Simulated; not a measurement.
Input (RI-MP2/def2-TZVPP): A basis named .json is the Basis Set Exchange file of that set.

Input:
```yaml
crystal:
  periodic: [false, false, false]
  atoms:
    - {symbol: Si, position_ang: [-0.04116040, 0.00557533, -0.09268216]}
    - {symbol: H, position_ang: [0.36192716, 1.44513905, 0.31573958]}
    - {symbol: H, position_ang: [-1.19203177, 0.18280433, 0.92992068]}
    - {symbol: H, position_ang: [1.48015456, -0.22183166, -0.28114553]}
    - {symbol: H, position_ang: [-0.07380436, -1.48416638, 0.33303557]}
basis:
  gaussian:
    orbitals: def2-TZVPP
    fitting: {mean_field: def2-universal-jkfit, correlation: def2-TZVPP-RIFIT.json}
magnetization: {spin_polarized: true, initial_magnetization: 2}
correlation: {method: mp2, electrons: outside_noble_gas}
```

End of the output:

```
integrals: 0.02 GiB planned
200 factors; integrals over basis functions are off by at most 1.2e0 eV
243 factors; integrals over basis functions are off by at most 7.1e-1 eV
mean field: 0.13 GiB planned
mean field evaluation 1: about -7920.0433 eV, gradient 7.7e0 eV
mean field evaluation 2: about -7920.6934 eV, gradient 3.0e0 eV
mean field evaluation 4: about -7920.8563 eV, gradient 4.6e-1 eV
mean field evaluation 8: about -7920.8615 eV, gradient 1.3e-6 eV
mean field -7920.86147905 eV, -291.0862904022 hartree, gradient 1.3e-6 eV, S^2 2.038933; 0 other end points of the search recorded, 0 dependent functions left out
5 core orbitals not correlated
reference -7920.86147905 eV, -291.0862904022 hartree; 5, 3 occupied and 88, 90 virtual orbitals, 243 factors
second order -3.78337912 eV of doubles, -0.00000000 eV of singles
Total energy: -7924.64485817 eV, -291.2253270204 hartree
```
